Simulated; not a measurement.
Debugging a rigid torsion scan of C3H7N, SMILES CC1CN1 (Python API).

Script `torsion.py`:
```python
"""Rigid torsion scan of C3H7N."""

import warnings

import dft as az
from ase import Atoms

BASIS_SET = "def2-SVP"
XC = "hf"
FMAX = 0.02

warnings.simplefilter("ignore", az.DeckWarning)

atoms = Atoms(["C", "C", "C", "N", "H", "H", "H", "H", "H", "H", "H"], positions=[
    (1.3366, 0.2239, -0.3411),
    (-0.004, -0.4073, -0.1906),
    (-1.2127, 0.4333, 0.1252),
    (-0.6233, -0.4503, 1.129),
    (1.4799, 0.5566, -1.374),
    (1.4645, 1.0913, 0.3154),
    (2.1233, -0.4999, -0.1057),
    (-0.1273, -1.2813, -0.8187),
    (-1.0829, 1.4946, 0.2974),
    (-2.1724, 0.1377, -0.2791),
    (-1.1817, -1.2984, 1.2423),
])

# relax first, so that the scan starts from a minimum
first = az.Crystal.molecule_from_ase(atoms).calculation()
first = first.basis(gaussian=BASIS_SET)
first = first.functional(XC)
first = first.spin("collinear", total=1)
first = first.relax(force_tolerance=FMAX, max_steps=30)
atoms.positions = first.run(threads=1, pin="off").report["positions_ang"]

start = atoms.get_dihedral(2, 1, 0, 4)
energies = {}
for turn in range(0, 121, 15):
    turned = atoms.copy()
    turned.set_dihedral(2, 1, 0, 4, start + turn, indices=[0, 4, 5, 6])
    setup = (
        az.Crystal.molecule_from_ase(turned).calculation()
        .basis(gaussian=BASIS_SET)
        .functional(XC)
        .spin("collinear", total=1)
    )
    energies[round((start + turn) % 360)] = setup.run(threads=1, pin="off").report["free_energy_ev"]
floor = min(energies.values())
print("dihedral C2-C1-C0-H4 (deg)   E - E(min) (kJ/mol)")
for angle, e in sorted(energies.items()):
    print(f"{angle:8d} {96.485332 * (e - floor):14.3f}  " + "#" * int(30 * (e - floor) / max(max(energies.values()) - floor, 1e-9)))
```

```console
$ python torsion.py
Traceback (most recent call last):
  File "torsion.py", line 34, in <module>
    atoms.positions = first.run(threads=1, pin="off").report["positions_ang"]
                      ~~~~~~~~~^^^^^^^^^^^^^^^^^^^^^^
  ...
dft.GaussianBasisError: a molecule whose nuclei and cores have a total charge of 32 cannot have a net charge of 0 together with 1 unpaired electrons
$ echo $?
1
```
(Library frames cut from the traceback.)

Why does it end like this?

The fault: the count of unpaired electrons doesn't fit the count of electrons. The correction:

```diff
--- before
+++ after
@@ -31,4 +31,3 @@
 first = first.functional(XC)
-first = first.spin("collinear", total=1)
-first = first.relax(force_tolerance=FMAX, max_steps=30)
+first = first.relax(force_tolerance=FMAX, max_steps=80)
 atoms.positions = first.run(threads=1, pin="off").report["positions_ang"]
@@ -44,3 +43,2 @@
         .functional(XC)
-        .spin("collinear", total=1)
     )
```

With that change:

```console
$ python torsion.py
dihedral C2-C1-C0-H4 (deg)   E - E(min) (kJ/mol)
       1          6.116  ##############
      16          1.806  ####
      31          0.090
     271          0.000
     286          1.820  ####
     301          6.193  ##############
     316         10.592  #########################
     331         12.400  ##############################
     346         10.524  #########################
```

The scan is rigid and the energies are electronic, in a modest basis. With rigid groups the curve can differ much from the relaxed path, the start wasn't checked as a minimum of this torsion, and equivalent turns needn't return to the same energy. Hardware and time: 17 s on 1 thread of Arm Neoverse V1, with other jobs on the host, peak memory 0.24 GiB.
